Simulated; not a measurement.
Reactions of CH7N3 (`NC(N)N`).

Program: an electronic-structure code. Geometries: PBE0-D4/def2-TZVP. ΔE: electronic, gas phase. CCSD(T)/CBS adds triple-zeta CCSD(T) − MP2 to the extrapolated MP2 energy (def2 sets, frozen cores). This one scheme is used for every species, atoms too. No spin–orbit coupling; open shells (•) take unrestricted orbitals. Spin–orbit coupling would lower the free atoms: a little for C. One conformer a species, not always the lowest.

Order these by ΔE at CCSD(T)/CBS, lowest first. (Best estimate.)
A. `NC(N)N` → C• + 7 H• + 3 N•
B. `NC(N)N` + H₂ → `NCN` + NH₃
C. `NC(N)N` + H₂O → `NC(N)O` + NH₃
D. `NC(N)N` + CH₄ → `CC(N)N` + NH₃

B (-63.0 kJ/mol), D (-11.2 kJ/mol), C (-2.2 kJ/mol), A (+3876.9 kJ/mol).

Largest T1 diagnostic: 0.010, for `NC(N)O`.

Wall times of runs on species here: PBE0-D4/def2-TZVP vibrational analysis (8 runs), 0.15 s to 3.5 min each. They ran on 2 threads of various AMD EPYC, Arm Neoverse and Intel Xeon processors (where recorded). Some shared hosts; development build.
